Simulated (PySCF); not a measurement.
One of the candidates below gave these computed data.

All candidates are C3H7N.

| technique | computed result |
| --- | --- |
| Couplings | largest of the computed one-bond spin–spin couplings (means over like bonds): 13C–1H +177.6, 13C–1H +176.8, 13C–1H +167.2, 13C–1H +131.7 (×3), 15N–1H -62.7, 13C–13C +42.2, 13C–13C +23.2, 15N–13C +8.7 Hz [B3LYP/pcJ-1, spin–dipole term left out for some pairs] |
| UV, strongest line | among the 8 lowest singlet transitions: S6 at 8.94 eV (139 nm, f = 0.049) [TDDFT CAM-B3LYP/def2-SVPD] |
| Rotational structure | rotational constants A, B, C: 17.156, 6.577, 5.856 GHz [GFN2-xTB] |
| Triplet | lowest triplet excitation (Tamm–Dancoff): 6.50 eV [TDA CAM-B3LYP/def2-SVPD] |
| NMR, other nuclei | isotropic shieldings of nuclei other than C and H, by class: 234 (1 N) ppm [GIAO PBE0/pcSseg-1] |
| 1H NMR | chemical shifts (computed TMS as zero) by class: 1.68 (1 H), 1.44 (1 H), 1.25 (1 H), 1.23 (3 H), -0.68 (1 H) ppm [GIAO PBE0/pcSseg-1] |
| Dipole | 1.76 D [CAM-B3LYP/def2-SVPD] |
| 13C NMR | chemical shifts (computed TMS as zero) by class: 26.3 (1 C), 25.7 (1 C), 22.9 (1 C) ppm [GIAO PBE0/pcSseg-1] |
| Polarisability | 43.4 au [CAM-B3LYP/def2-SVPD] |

The electronic properties come from PySCF, for the isolated species, density fitting. Levels stand in brackets. Isolated species at its GFN2-xTB geometry, gas phase. NMR classes are plain means over equivalent atoms (diastereotopic ones count apart unless rotation or inversion swaps them), as if these changed places fast.

**Question.** Which candidate is it?
A. `C1CNC1` (azetidine)
B. `C=CCN` (allylamine)
C. `C[C@@H]1CN1` (2-methylaziridine)

**Answer.** C. It is `C[C@@H]1CN1`. Numbering: `[CH3:1][C@@H:2]1[CH2:3][NH:4]1`. Its formula, C3H7N, gives 1 degree of unsaturation: 1 ring and 0 π bonds in the structure found. 3 carbons fall into 3 classes; from least to most shielded: ring sp3 carbon bound to nitrogen [C2] (26.3 ppm), ring sp3 carbon bound to nitrogen [C3] (25.7 ppm), methyl carbon [C1] (22.9 ppm). Hydrogen classes from least to most shielded: 1 H on an sp3 carbon bound to nitrogen, C2 (1.68 ppm), 1 H on an sp3 carbon bound to nitrogen, C3 (1.44 ppm), 1 H on an sp3 carbon bound to nitrogen, C3 (1.25 ppm), 3 H on a methyl carbon, C1 (1.23 ppm, a mean of values up to 1.8 ppm apart in this geometry), 1 H on a secondary amine nitrogen, N4 (-0.68 ppm). The other shieldings belong to: 234 ppm, secondary amine nitrogen [N4]. The couplings run between: +177.6 Hz, sp3 carbon bound to nitrogen [C3] and its hydrogen; +176.8 Hz, sp3 carbon bound to nitrogen [C2] and its hydrogen; +167.2 Hz, sp3 carbon bound to nitrogen [C3] and its hydrogen; +131.7 Hz, methyl carbon [C1] and its hydrogen (with 2 like pairs); -62.7 Hz, secondary amine nitrogen [N4] and its hydrogen; +42.2 Hz, methyl carbon [C1] and sp3 carbon bound to nitrogen [C2]; +23.2 Hz, sp3 carbon bound to nitrogen [C2] and sp3 carbon bound to nitrogen [C3]; +8.7 Hz, secondary amine nitrogen [N4] and sp3 carbon bound to nitrogen [C2]. The optimised geometry has point group C1 and is an asymmetric top.

The others, at the same levels:
- `C=CCN` fails: its computed 13C shifts are 150.4 (1 C), 120.8 (1 C), 53.3 (1 C) ppm, 1H shifts are 6.40 (1 H), 5.46 (1 H), 5.27 (1 H), 3.68 (2 H), 0.52 (2 H) ppm and rotational constant A is 26.690 GHz (against 17.156 GHz).
- `C1CNC1` fails: it has 2 carbon classes against 3; its computed 13C shifts are 50.6 (2 C), 21.4 (1 C) ppm, 1H shifts are 3.83 (4 H), 2.27 (2 H), 0.35 (1 H) ppm and lowest triplet excitation (Tamm–Dancoff) is 5.71 eV (against 6.50 eV).

Each candidate is one conformer, not necessarily the lowest. The conformers computed, where there is a choice (atom-mapped SMILES and torsion angles):
- `[CH2:1]=[CH:2][CH2:3][NH2:4]`: C1–C2–C3–N4 -133°, H–N4–C3–C2 -179°, H–N4–C3–C2 62°

Wall-clock times with 11 atoms in the input: PBE0/pcSseg-1 NMR shielding (3 runs), 5.8 to 6.3 s each; B3LYP/pcJ-1 indirect spin-spin coupling, 9.5 s; TDDFT CAM-B3LYP/def2-SVPD (2 runs), 9.6 to 10 s each; TDDFT PBE0/def2-SVPD, 13 s. They ran on one thread (processor not recorded). The times give a sense of scale, and aren't a controlled comparison.
